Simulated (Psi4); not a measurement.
# CH5Si (SMILES [CH2][SiH3]) at UCCSD(T)/def2-SVP (sweep point 3)

What is the vertical ionisation energy of CH5Si at UCCSD(T)/def2-SVP (sweep point 3)? 

The calculation is run with Psi4 1.11.

4 further runs of the same task are left out: 4 set aside as unsound or not needed.

**1. The system as given**

CH5Si: 7 atoms, total charge 0, spin state doublet. As SMILES, `[CH2][SiH3]`. Geometry: relaxed at PBE0-D4/def2-TZVP.

Bond lengths: C1–Si2 1.840 Å, C1–H3 1.085 Å, C1–H4 1.085 Å, Si2–H5 1.492 Å, Si2–H6 1.487 Å, Si2–H7 1.487 Å. Angles: C1–Si2–H5 111.3°, C1–Si2–H6 110.4°, C1–Si2–H7 110.3°, Si2–C1–H3 122.6°, Si2–C1–H4 122.6°, H5–Si2–H6 107.7°, H5–Si2–H7 107.7°, H6–Si2–H7 109.4°, H3–C1–H4 114.8°.

**2. The energy at UCCSD(T)/def2-SVP (sweep point 3)**

Input file calc.in:

```
memory 1600 MB

molecule geom {
  0 2
  C     -0.172600    -1.103000     0.047400
  Si     0.132300     0.709800    -0.029000
  H     -1.139000    -1.522200     0.308500
  H      0.588300    -1.834800    -0.203800
  H     -0.191200     1.256600    -1.379100
  H     -0.719700     1.420100     0.961800
  H      1.563100     1.005600     0.248500
  symmetry c1
}

set {
  basis           def2-SVP
  reference       uhf
  puream          true
  scf_type        pk
  num_frozen_docc 6
  d_convergence   0.0001
  e_convergence   0.0001
  maxiter         150
}

energy_value, wavefunction = energy('ccsd(t)', return_wfn=True)
print_variables()
```

Command:

```console
$ psi4 calc.in calc.out -n 1
```

calc.out:

```text
Psi4 1.11 release

   => Loading Basis Set <=

    Name: DEF2-SVP
    Role: ORBITAL
    Keyword: BASIS

         ---------------------------------------------------------
                                   SCF
                              UHF Reference
                        1 Threads,   1525 MiB Core
         ---------------------------------------------------------

  ==> Geometry <==

    Molecular point group: c1
    Full point group: C1

    Geometry (in Angstrom), charge = 0, multiplicity = 2:

       Center              X                  Y                   Z               Mass
    ------------   -----------------  -----------------  -----------------  -----------------
         C           -0.211084974938    -1.257386439403     0.054222731948    12.000000000000
         SI           0.093815025062     0.555413560597    -0.022177268052    27.976926534650
         H           -1.177484974938    -1.676586439403     0.315322731948     1.007825032230
         H            0.549815025062    -1.989186439403    -0.196977268052     1.007825032230
         H           -0.229684974938     1.102213560597    -1.372277268052     1.007825032230
         H           -0.758184974938     1.265713560597     0.968622731948     1.007825032230
         H            1.524615025062     0.851213560597     0.255322731948     1.007825032230

  Running in c1 symmetry.

  Rotational constants: A =      2.23180  B =      0.40239  C =      0.38621 [cm^-1]
  Rotational constants: A =  66907.57710  B =  12063.20013  C =  11578.32774 [MHz]
  Nuclear repulsion =   56.021931243613906

  Charge       = 0
  Multiplicity = 2
  Electrons    = 25
  Nalpha       = 13
  Nbeta        = 12

  ==> Algorithm <==

  SCF Algorithm Type is PK.
  DIIS enabled.
  MOM disabled.
  Fractional occupation disabled.
  Guess Type is SAD.
  Energy threshold   = 1.00e-04
  Density threshold  = 1.00e-04
  Integral threshold = 1.00e-12

  ==> Primary Basis <==

  Basis Set: DEF2-SVP
    Blend: DEF2-SVP
    Number of shells: 29
    Number of basis functions: 57
    Number of Cartesian functions: 59
    Spherical Harmonics?: true
    Max angular momentum: 2

  ==> Integral Setup <==

  Using in-core PK algorithm.
   Calculation information:
      Number of atoms:                   7
      Number of AO shells:              29
      Number of primitives:             55
      Number of atomic orbitals:        59
      Number of basis functions:        57

      Integral cutoff                 1.00e-12
      Number of threads:                 1

  Performing in-core PK
  Using 2734062 doubles for integral storage.
  We computed 94188 shell quartets total.
  Whereas there are 94830 unique shell quartets.

  ==> DiskJK: Disk-Based J/K Matrices <==

    J tasked:                  Yes
    K tasked:                  Yes
    wK tasked:                  No
    Memory [MiB]:             1144
    Schwarz Cutoff:          1E-12

  Minimum eigenvalue in the overlap matrix is 8.3277463434E-03.
  Reciprocal condition number of the overlap matrix is 1.7753980084E-03.
    Using symmetric orthogonalization.

  ==> Pre-Iterations <==

  SCF Guess: Superposition of Atomic Densities via on-the-fly atomic UHF (no occupation information).

   -------------------------
    Irrep   Nso     Nmo
   -------------------------
     A         57      57
   -------------------------
    Total      57      57
   -------------------------

  ==> Iterations <==

                        Total Energy        Delta E     RMS |[F,P]|

   @UHF iter SAD:  -328.77445314672354   -3.28774e+02   0.00000e+00
   @UHF iter   1:  -329.47221201540566   -6.97759e-01   4.41473e-03 ADIIS/DIIS
   @UHF iter   2:  -329.53134450508963   -5.91325e-02   1.82522e-03 ADIIS/DIIS
   @UHF iter   3:  -329.54074030893895   -9.39580e-03   5.88041e-04 ADIIS/DIIS
   @UHF iter   4:  -329.54273180182344   -1.99149e-03   1.55525e-04 ADIIS/DIIS
   @UHF iter   5:  -329.54288230896270   -1.50507e-04   7.24113e-05 DIIS
   @UHF iter   6:  -329.54291998350971   -3.76745e-05   2.65425e-05 DIIS
  Energy and wave function converged.

  ==> Post-Iterations <==

   @Spin Contamination Metric:   1.036537556E-02
   @S^2 Expected:                7.500000000E-01
   @S^2 Observed:                7.603653756E-01
   @S   Expected:                5.000000000E-01
   @S   Observed:                5.000000000E-01

    Orbital Energies [Eh]
    ---------------------

    Alpha Occupied:

       1A    -68.750633     2A    -11.242099     3A     -6.122699
       4A     -4.233236     5A     -4.232948     6A     -4.232484
       7A     -0.943976     8A     -0.704117     9A     -0.591740
      10A     -0.501526    11A     -0.496461    12A     -0.474331
      13A     -0.386062

    Alpha Virtual:

      14A      0.162713    15A      0.193478    16A      0.208756
      17A      0.233600    18A      0.253962    19A      0.272026
      20A      0.365824    21A      0.467335    22A      0.471355
[... 11 lines of this table left out ...]
      56A      3.158652    57A      3.246116

    Beta Occupied:

       1A    -68.751471     2A    -11.219007     3A     -6.123929
       4A     -4.234568     5A     -4.233940     6A     -4.233901
       7A     -0.859920     8A     -0.696765     9A     -0.577115
      10A     -0.477324    11A     -0.473296    12A     -0.471572

    Beta Virtual:

      13A      0.091131    14A      0.171550    15A      0.192982
      16A      0.231899    17A      0.248112    18A      0.260409
      19A      0.278331    20A      0.372641    21A      0.467980
[... 11 lines of this table left out ...]
      55A      2.748945    56A      3.171823    57A      3.256639

    Final Occupation by Irrep:
[... 6 lines left out ...]
  @UHF Final Energy:  -329.54291998350971
[... 3 lines left out ...]
    Nuclear Repulsion Energy =             56.0219312436139063
    One-Electron Energy =                -565.8635130128247965
    Two-Electron Energy =                 180.2986617857011993
    Total Energy =                       -329.5429199835097052
[... 23 lines left out ...]
 Dipole X            :          0.0359573           -0.0831940           -0.0472367
 Dipole Y            :          0.1255105           -0.4065953           -0.2810848
 Dipole Z            :          0.0387142           -0.0285948            0.0101194
[... 20 lines left out ...]
 OEINTS: Overlap, kinetic, potential, dipole, and quadrupole integrals
[... 85 lines left out ...]
	Frozen core energy     =   -354.84212148009038
[... 25 lines left out ...]
	Nuclear Rep. energy          =     56.02193124361391
	SCF energy                   =   -329.54291998350971
	One-electron energy          =    -53.79154497887561
	Two-electron (AA) energy     =      5.71540909136573
	Two-electron (BB) energy     =      3.79554488443894
	Two-electron (AB) energy     =     13.55785581562356
	Two-electron energy          =     23.06880979142823
	Reference energy             =   -329.54292542392386
[... 19 lines left out ...]
    R_Convergence   =     1.0e-07
    E_Convergence   =     1.0e-04
[... 28 lines left out ...]
    Iterations converged.

    Largest TIA Amplitudes:
              5   1        -0.0129233969
              4   2        -0.0115473091
              3   2         0.0097166333
              3   0        -0.0086328732
              0   0        -0.0079377154
              1   5         0.0075908572
              4   0        -0.0072890186
              4   3         0.0070605020
              6   2         0.0064743736
              3  21         0.0059340291

    Largest Tia Amplitudes:
              4   0         0.0301390812
              3  24         0.0104239260
              5   2        -0.0102424922
              3   1        -0.0095570754
              2   2         0.0084064216
              2  20         0.0083304980
              3   0        -0.0065989876
              4  14         0.0064232027
              4  23         0.0063057361
              5  22         0.0061891395

    Largest TIJAB Amplitudes:
      6   2  19  13        -0.0117498044
      6   2  13   4         0.0109020093
      6   2  24  12        -0.0101277838
      6   2  19  16        -0.0099988664
      5   4   2   1        -0.0095304591
      6   2  16   4         0.0092925133
      4   3  11   2         0.0088970172
      6   3  18  13        -0.0088819059
      3   2  10   9        -0.0087431556
      3   2  10   1         0.0085580765

    Largest Tijab Amplitudes:
      4   3   1   0         0.0138994665
      5   4  10   0        -0.0114857722
      3   2  11   2         0.0105392098
      4   3   3   0        -0.0101970207
      4   3   6   0         0.0101267681
      3   2  11  10        -0.0095286980
      3   1  11   6         0.0093801087
      5   4   9   2        -0.0089776878
      5   4   4   2        -0.0085579703
      5   3  10   1        -0.0084725281

    Largest TIjAb Amplitudes:
      5   5   1   2        -0.0309329740
      2   2  19  20         0.0307938303
      5   5   7   8         0.0297068929
      2   2   4   5         0.0241291887
      4   4   8   9         0.0228638616
      2   2   4  20         0.0215832261
      2   2  19   5         0.0211667814
      5   5   3   4        -0.0203317380
      6   4   2   0         0.0192454376
      2   2  24  25        -0.0185282133

    SCF energy       (wfn)                    = -329.542919983509705
    Reference energy (file100)                = -329.542925423923862

    Opposite-spin MP2 correlation energy      =   -0.182892346891323
    Same-spin MP2 correlation energy          =   -0.038389902718146
    Singles MP2 correlation energy            =   -0.000000000000000
    MP2 correlation energy                    =   -0.221282249609469
      * MP2 total energy                      = -329.764207673533349

    Opposite-spin CCSD correlation energy     =   -0.223888166920733
    Same-spin CCSD correlation energy         =   -0.039517677165077
    Singles CCSD correlation energy           =   -0.000000000000000
    CCSD correlation energy                   =   -0.263405844085810
      * CCSD total energy                     = -329.806331268009671

            **************************
            *                        *
            *        CCTRIPLES       *
            *                        *
            **************************

    Wave function   =    CCSD_T
    Reference wfn   =      UHF

    Nuclear Rep. energy (wfn)                =   56.021931243613906
    SCF energy          (wfn)                = -329.542919983509705
    Reference energy    (file100)            = -329.542925423923862
    CCSD energy         (file100)            =   -0.263405844085810
    Total CCSD energy   (file100)            = -329.806331268009671

    Number of ijk index combinations:
    Spin Case AAA:                                  35
    Spin Case BBB:                                  20
    Spin Case AAB:                                 126
    Spin Case ABB:                                 105
    AAA (T) energy                             =   -0.000141863157425
    BBB (T) energy                             =   -0.000065032772847
    AAB (T) energy                             =   -0.003183130697404
    ABB (T) energy                             =   -0.002404877803971
    (T) energy                                   =   -0.005794904431648
      * CCSD(T) total energy                     = -329.812126172441310

  Variable Map:
  ----------------------------------------------------------------------------
  "(T) CORRECTION ENERGY"                 =>      -0.005794904432
  "AAA (T) CORRECTION ENERGY"             =>      -0.000141863157
  "AAB (T) CORRECTION ENERGY"             =>      -0.003183130697
  "ABB (T) CORRECTION ENERGY"             =>      -0.002404877804
  "BBB (T) CORRECTION ENERGY"             =>      -0.000065032773
  "CC D1 DIAGNOSTIC"                      =>       0.000000000000
  "CC D2 DIAGNOSTIC"                      =>       0.000000000000
  "CC NEW D1 DIAGNOSTIC"                  =>       0.000000000000
  "CC T1 DIAGNOSTIC"                      =>       0.015635380030
  "CCSD CORRELATION ENERGY"               =>      -0.263405844086
  "CCSD DOUBLES ENERGY"                   =>      -0.263405844086
  "CCSD ITERATIONS"                       =>      14.000000000000
  "CCSD OPPOSITE-SPIN CORRELATION ENERGY" =>      -0.223888166921
  "CCSD SAME-SPIN CORRELATION ENERGY"     =>      -0.039517677165
  "CCSD SINGLES ENERGY"                   =>      -0.000000000000
  "CCSD TOTAL ENERGY"                     =>    -329.806331268010
  "CCSD(T) CORRELATION ENERGY"            =>      -0.269200748517
  "CCSD(T) TOTAL ENERGY"                  =>    -329.812126172441
  "CURRENT CORRELATION ENERGY"            =>      -0.269200748517
  "CURRENT ENERGY"                        =>    -329.812126172441
  "CURRENT REFERENCE ENERGY"              =>    -329.542919983510
  "DD SOLVATION ENERGY"                   =>       0.000000000000
  "HF KINETIC ENERGY"                     =>     329.253955978083
  "HF POTENTIAL ENERGY"                   =>    -658.796875961593
  "HF TOTAL ENERGY"                       =>    -329.542919983510
  "HF VIRIAL RATIO"                       =>       2.000877632600
  "MP2 CORRELATION ENERGY"                =>      -0.221282249609
  "MP2 DOUBLES ENERGY"                    =>      -0.221282249609
  "MP2 OPPOSITE-SPIN CORRELATION ENERGY"  =>      -0.182892346891
  "MP2 SAME-SPIN CORRELATION ENERGY"      =>      -0.038389902718
  "MP2 SINGLES ENERGY"                    =>      -0.000000000000
  "MP2 TOTAL ENERGY"                      =>    -329.764207673533
  "NUCLEAR REPULSION ENERGY"              =>      56.021931243614
  "ONE-ELECTRON ENERGY"                   =>    -565.863513012825
  "PCM POLARIZATION ENERGY"               =>       0.000000000000
  "PE ENERGY"                             =>       0.000000000000
  "SCF ITERATION ENERGY"                  =>    -329.542919983510
  "SCF ITERATIONS"                        =>       6.000000000000
  "SCF TOTAL ENERGY"                      =>    -329.542919983510
  "TWO-ELECTRON ENERGY"                   =>     180.298661785701

  Array Variable Map:
  ----------------------------------------------------------------------------
  "CURRENT DIPOLE"                        =>      -0.047236718328 ... 0.010119409934 1 by 3
  "SCF DIPOLE"                            =>      -0.047236718328 ... 0.010119409934 1 by 3
  "SCF TOTAL ENERGIES"                    =>    -328.774453146724 ... -329.542919983510 1 by 7

    Psi4 run time: 0:00:10.49
```

It took 12 s on 1 thread of Intel Xeon Platinum 8488C (Sapphire Rapids), shared host; peak memory 0.27 GiB.

(Continued in part 2 of 2.)
